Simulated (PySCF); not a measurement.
# Mayer bond orders and bond lengths

C3H7N.
Atom-mapped SMILES: `[H]/[N:4]=[CH:3]\[CH2:2][CH3:1]` (hydrogens: H5, H6, H7 on C1; H8, H9 on C2; H10 on C3; H11 on N4)

Geometry (GFN2-xTB, Å), atoms numbered from 1 in this order:
```
atom  x, y, z in Å
C1    -1.3632   -0.2015   -0.1927
C2    -0.0649    0.5653    0.0463
C3     1.0518   -0.3573    0.4364
N4     2.2126   -0.4199   -0.0295
H5    -1.6530   -0.7493    0.7012
H6    -2.1662    0.4841   -0.4529
H7    -1.2397   -0.9125   -1.0069
H8     0.2125    1.1300   -0.8483
H9    -0.2125    1.2770    0.8647
H10    0.8162   -1.0609    1.2317
H11    2.4117    0.2476   -0.7760
```

Bond orders from the PBE0/pcSseg-1 density (PySCF). One conformer (not necessarily the lowest) at the GFN2-xTB geometry, without solvent, vibrations or thermal averaging.

Question: How far do the computed orders between heavy atoms stray from the drawn ones?

Answer: The largest departure is 0.068, at C3–N4 (drawn double, 2.068).

Question: Give the Mayer order of every bond, beside its length.

Answer: 
```json
{"bond": "C1–C2", "drawn as": "single", "length (Å)": "1.527", "Mayer order": "1.040"}
{"bond": "C2–C3", "drawn as": "single", "length (Å)": "1.500", "Mayer order": "0.997"}
{"bond": "C3–N4", "drawn as": "double", "length (Å)": "1.252", "Mayer order": "2.068"}
{"bond": "C1–H5", "drawn as": "single", "length (Å)": "1.088", "Mayer order": "0.967"}
{"bond": "C1–H6", "drawn as": "single", "length (Å)": "1.087", "Mayer order": "0.966"}
{"bond": "C1–H7", "drawn as": "single", "length (Å)": "1.088", "Mayer order": "0.967"}
{"bond": "C2–H8", "drawn as": "single", "length (Å)": "1.094", "Mayer order": "0.951"}
{"bond": "C2–H9", "drawn as": "single", "length (Å)": "1.095", "Mayer order": "0.933"}
{"bond": "C3–H10", "drawn as": "single", "length (Å)": "1.088", "Mayer order": "0.936"}
{"bond": "N4–H11", "drawn as": "single", "length (Å)": "1.021", "Mayer order": "0.939"}
```

By pair of heavy elements: C–C: lowest C2–C3 (0.997, 1.500 Å), highest C1–C2 (1.040, 1.527 Å); in 1 of the 1 pairs the longer bond (by over 0.003 Å) has the higher order (by 0.02 or more).

Question: Sum the orders of all bonds at each heavy atom with more than one neighbour and set the sums beside the valence in the SMILES.

Answer: C1 3.940 (drawn 4), C2 3.921 (drawn 4), C3 4.001 (drawn 4), N4 3.007 (drawn 3). Orders between atoms that aren't bonded are not in these sums.

Mayer orders depend on the basis set.

The run behind these numbers computed NMR shieldings as well. The run took 7.9 s of wall time on one thread of an x86-64 server, on a shared host.
